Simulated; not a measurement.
C₃H₆O, SMILES CC(=O)C.

Geometry: B3LYP-D3(BJ)/def2-SVP.

Two levels are set side by side: PBE/def2-SVPD and CAM-B3LYP/def2-SVPD. Energy differences of separate SCF runs at the same geometry; the states with an electron removed or added have multiplicity 2 and 2. Differences are taken from unrounded values.

```tsv
quantity	CAM-B3LYP
vertical ionisation energy (eV)	9.81
vertical singlet–triplet gap (eV)	3.89
```

Task: What does PBE give, and how far is it from CAM-B3LYP? (An estimate is asked for; the answer gives what the named calculation found.)

Result: 
```tsv
quantity	PBE	PBE minus CAM-B3LYP
vertical ionisation energy (eV)	9.54	-0.27
vertical singlet–triplet gap (eV)	3.85	-0.04
```
